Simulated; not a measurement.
Results of PBE (PAW) for chalcopyrite CdSnP₂.

Numerical settings: plane-wave cutoff 520 eV, 8×8×8 k mesh, Fermi–Dirac smearing 0.01 eV, scalar-relativistic PAW data made under PBE.

Shape and atoms are relaxed at each volume.

Pressure at four volumes; x = ln(V/26.187 Å³). One pressure is withheld.

```json
[
 {"V (Å³/atom)": "25.139", "x": "-0.0408", "P (GPa)": "?"},
 {"V (Å³/atom)": "25.663", "x": "-0.0202", "P (GPa)": "1.21"},
 {"V (Å³/atom)": "26.187", "x": "0.0000", "P (GPa)": "0.00"},
 {"V (Å³/atom)": "27.234", "x": "0.0392", "P (GPa)": "-2.04"}
]
```

### Question
Pass a parabola P(x) through the three rows shown, estimate the bulk modulus and its pressure derivative near zero pressure, and predict the withheld pressure.

### Answer
Slopes between the rows: (0.00 − (1.21))/(0.0000 − (-0.0202)) = -59.90 and (-2.04 − (0.00))/(0.0392 − (0.0000)) = -52.04 GPa. Their difference over the span 0.0594 is c = 7.86/0.0594 = 132.3 GPa, so P(x) = 1.21 + (-59.90)(x − (-0.0202)) + 132.3 (x − (-0.0202))(x − (0.0000)). At the middle row B = −dP/dx = −[-59.90 + 132.3 × 0.0202] = 57.2 GPa, and B′ = dB/dP = 2c/B = 4.6. At x = -0.0408 the parabola gives 2.56 GPa; the run gives 2.57 GPa. The Birch–Murnaghan fit to the energies at all volumes has B0 = 57.1 GPa and B′ = 4.7.

Note: the relaxation could not lower the start's symmetry, so the cell can be a saddle point above a distorted one; the bulk modulus comes from volumes at which shape and atoms were relaxed.

Spin–orbit coupling is not included.

The program is a first-principles code.
